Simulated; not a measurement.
The input, for the program:

```yaml
crystal:
  periodic: [false, false, false]
  atoms:
    - {symbol: Si, position_ang: [0.000000, 0.000000, 0.000000]}
    - {symbol: N, position_ang: [0.000000, 0.000000, 1.271000]}
basis:
  gaussian: {orbitals: def2-SVPD}
total_charge: 1
magnetization: {spin_polarized: true, initial_magnetization: 0}
correlation: {method: bccd, electrons: all, diis_vectors: 1}
accuracy: high
```

```sh
$ dft run in.yaml --threads 1 --pin off --events-out ev --progress --plain --max-ram 2393MiB
```

Output:

```
756 factors; integrals over basis functions are off by at most 3.2e-9 eV
mean field evaluation 1: about -9302.0771 eV, gradient 5.9e1 eV
mean field evaluation 2: about -9302.2029 eV, gradient 5.9e1 eV
mean field evaluation 4: about -9320.1486 eV, gradient 7.1e0 eV
mean field evaluation 8: about -9321.1489 eV, gradient 2.2e-1 eV
mean field evaluation 16: about -9321.1772 eV, gradient 2.1e-8 eV
mean field evaluation 32: about -9323.1826 eV, gradient 2.8e-8 eV
mean field evaluation 64: about -9323.1826 eV, gradient 1.7e-8 eV
mean field evaluation 96: about -9321.8052 eV, gradient 2.1e-2 eV
mean field evaluation 128: about -9323.1826 eV, gradient 2.2e-4 eV
mean field evaluation 160: about -9323.1589 eV, gradient 8.5e-1 eV
...
cycle 290  -5.72738431 eV  change    6.9e-6 eV  update   1.3e-4
cycle 291  -5.72736142 eV  change    2.3e-5 eV  update   1.3e-4
cycle 292  -5.72735462 eV  change    6.8e-6 eV  update   1.3e-4
cycle 293  -5.72733209 eV  change    2.3e-5 eV  update   1.3e-4
cycle 294  -5.72732541 eV  change    6.7e-6 eV  update   1.3e-4
cycle 295  -5.72730320 eV  change    2.2e-5 eV  update   1.3e-4
cycle 296  -5.72729659 eV  change    6.6e-6 eV  update   1.3e-4
cycle 297  -5.72727468 eV  change    2.2e-5 eV  update   1.3e-4
cycle 298  -5.72726819 eV  change    6.5e-6 eV  update   1.3e-4
cycle 299  -5.72724662 eV  change    2.2e-5 eV  update   1.3e-4
Error: not converged in 300 cycles: update norm 1.260e-4, energy change 6.392e-6 eV
```

The run gave no result to rely on (not converged).

Ran on 1 thread of Intel Xeon Platinum 8488C, shared host: 88 s wall, 0.22 GiB peak host memory.
